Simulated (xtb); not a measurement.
xtb input (GFN-FF):

```bash
xtb mol.xyz --gfnff --opt tight --chrg 0 --uhf 0
```
mol.xyz:
```
7

C      0.00730251     0.72966621    -0.37549954
O     -0.00620752     0.00386987     0.85399563
C     -0.00189134    -0.73303962    -0.36893813
H      0.93061888     1.25872279    -0.59031757
H     -0.90609301     1.27020733    -0.60372030
H     -0.92202229    -1.26408205    -0.59235198
H      0.91468960    -1.27556659    -0.57894924
```

Output:

```
           -------------------------------------------------
          |                Calculation Setup                |
           -------------------------------------------------

          ==================== Thresholds ====================
          CN  :   150.00000
          rep :   500.00000
          disp:  2500.00000
          HB1 :   250.00000
          HB2 :   450.00000

          Pauling EN used:
          Z : 1  EN :  2.20
          Z : 6  EN :  2.55
          Z : 8  EN :  3.44
          electric field strengths (au): 0.000

           -------------------------------------------------
          |           Force Field Initialization            |
           -------------------------------------------------

          distances ...
          ----------------------------------------
          generating topology and atomic info file ...
          pair mat ...
          computing topology distances matrix with Floyd-Warshall algo ...
          making topology EEQ charges ...
          #fragments for EEQ constrain: 1
          ----------------------------------------
          generating topology and atomic info file ...
          pair mat ...
          computing topology distances matrix with Floyd-Warshall algo ...
          making topology EEQ charges ...
          #fragments for EEQ constrain: 1
          rings ...
          # BATM   8
          # H in HB   0

  atom   neighbors  erfCN metchar sp-hybrid imet pi  qest     coordinates
    1  C       4    3.49   0.00         3    0    0   0.047    0.013800    1.378869   -0.709591
    2  O       2    1.91   0.00         3    0    0  -0.324   -0.011731    0.007313    1.613818
    3  C       4    3.49   0.00         3    0    0   0.047   -0.003574   -1.385244   -0.697192
    4  H       1    0.97   0.00         0    0    0   0.058    1.758615    2.378641   -1.115539
    5  H       1    0.97   0.00         0    0    0   0.058   -1.712268    2.400344   -1.140866
    6  H       1    0.97   0.00         0    0    0   0.058   -1.742370   -2.388769   -1.119383
    7  H       1    0.97   0.00         0    0    0   0.058    1.728513   -2.410472   -1.094056

          #atoms :   7
          #bonds :   7
          #angl  :   13
          #tors  :   12
          #nmol  :   1
          #optfrag :   1
           -------------------------------------------------
          |                   G F N - F F                   |
          |          A general generic force-field          |
          |                  Version 1.0.3                  |
           -------------------------------------------------
          Number of HB bonds (bound hydrogen)     0
          Number of HB bonds (unbound hydrogen)   0
[...]
 optimization log               ...        0 min,  0.000 sec ( 13.531%)
 hessian update                 ...        0 min,  0.000 sec (  1.601%)
 rational function              ...        0 min,  0.001 sec ( 19.624%)

================
 final structure:
================
7
 xtb: 6.7.1
C            0.00759100961199        0.75573887106722       -0.39269502294512
O           -0.00576891395022        0.00392758835037        0.79393824030384
C           -0.00193677914157       -0.75920593774293       -0.38513198136931
H            0.93502818499394        1.30535218817713       -0.56690763722773
H           -0.91026004291908        1.31689035418714       -0.58037295473101
H           -0.92639376887513       -1.31069584912904       -0.56903578153870
H            0.91813714028007       -1.32222927490989       -0.55557599249197

 Bond Distances (Angstroems)
 ---------------------------
C1-O2=1.4048         C1-C3=1.5150         C1-H4=1.0920         C1-H5=1.0920         O2-C1=1.4048         O2-C3=1.4045
C3-C1=1.5150         C3-O2=1.4045         C3-H6=1.0921         C3-H7=1.0921         H4-C1=1.0920         H5-C1=1.0920
H6-C3=1.0921         H7-C3=1.0921
 C  H  Rav=1.0921 sigma=0.0000  Rmin=1.0920  Rmax=1.0921     4
 C  C  Rav=1.5150 sigma=0.0000  Rmin=1.5150  Rmax=1.5150     1
 O  C  Rav=1.4047 sigma=0.0002  Rmin=1.4045  Rmax=1.4048     2

 selected bond angles (degree)
 --------------------
C3-C1-O2= 57.36                H4-C1-O2=114.34                H4-C1-C3=120.62                H5-C1-O2=114.34
H5-C1-C3=120.62                H5-C1-H4=115.33                C3-O2-C1= 65.27                O2-C3-C1= 57.38
H6-C3-C1=120.63                H6-C3-O2=114.42                H7-C3-C1=120.63                H7-C3-O2=114.42
H7-C3-H6=115.25

 selected dihedral angles (degree)
 ---------------------------------
C3-O2-C1-H4=248.03            C3-O2-C1-H5=111.97            O2-C3-C1-H4=100.93            O2-C3-C1-H5=259.07
H6-C3-C1-O2=101.04            H6-C3-C1-H4=201.97            H6-C3-C1-H5=  0.11            H7-C3-C1-O2=258.96
H7-C3-C1-H4=359.89            H7-C3-C1-H5=158.03            H6-C3-O2-C1=248.06            H7-C3-O2-C1=111.94
           -------------------------------------------------
          |                Final Singlepoint                |
           -------------------------------------------------
         :::::::::::::::::::::::::::::::::::::::::::::::::::::
         ::                     SUMMARY                     ::
         :::::::::::::::::::::::::::::::::::::::::::::::::::::
         :: total energy              -1.106924180629 Eh    ::
         :: gradient norm              0.000381910150 Eh/a0 ::
         ::.................................................::
         :: bond energy               -1.149041424236 Eh    ::
         :: angle energy               0.045375586175 Eh    ::
         :: torsion energy             0.003404912700 Eh    ::
         :: repulsion energy           0.037567120305 Eh    ::
         :: electrostat energy        -0.042558285234 Eh    ::
         :: dispersion energy         -0.001671330925 Eh    ::
         :: HB energy                  0.000000000000 Eh    ::
         :: XB energy                  0.000000000000 Eh    ::
         :: bonded atm energy         -0.000000759413 Eh    ::
         :: external energy            0.000000000000 Eh    ::
         :: add. restraining           0.000000000000 Eh    ::
         :: total charge              -0.000000000000 e     ::
         :::::::::::::::::::::::::::::::::::::::::::::::::::::

           -------------------------------------------------
          |                Property Printout                |
           -------------------------------------------------

molecular dipole:
                 x           y           z       tot (Debye)
 q only:        0.006      -0.004      -0.859       2.182
           -------------------------------------------------
          |                Geometry Summary                 |
           -------------------------------------------------

      molecular mass/u    :       44.0526397
   center of mass at/Å    :       -0.0001758       0.0002368       0.0242967
  moments of inertia/u·Å² :        0.1842516E+02   0.2417402E+02   0.3573711E+02
rotational constants/cm⁻¹ :        0.9149245E+00   0.6973450E+00   0.4717123E+00

 * 7 selected distances

     #   Z          #   Z                                           value/Å
     1   6 C        2   8 O                                       1.4048123
     1   6 C        3   6 C                                       1.5149938 (max)
     2   8 O        3   6 C                                       1.4044908
     1   6 C        4   1 H                                       1.0920461 (min)
     1   6 C        5   1 H                                       1.0920461
Note: The following floating-point exceptions are signalling: IEEE_UNDERFLOW_FLAG IEEE_DENORMAL
normal termination of xtb
     3   6 C        6   1 H                                       1.0920543
     3   6 C        7   1 H                                       1.0920543

 * 3 distinct bonds (by element types)

   Z      Z             #   av. dist./Å        max./Å        min./Å
   1 H    6 C           4     1.0920502     1.0920543     1.0920461
   6 C    6 C           1     1.5149938     1.5149938     1.5149938
   6 C    8 O           2     1.4046515     1.4048123     1.4044908

optimized geometry written to: xtbopt.xyz

           -------------------------------------------------
          | TOTAL ENERGY               -1.106924180629 Eh   |
          | GRADIENT NORM               0.000381910150 Eh/α |
           -------------------------------------------------
########################################################################
[WARNING] Runtime exception occurred
-1- gfnff_setup: Could not read topology file.
########################################################################

------------------------------------------------------------------------
------------------------------------------------------------------------
 total:
 SCF:
 ANC optimizer:
```
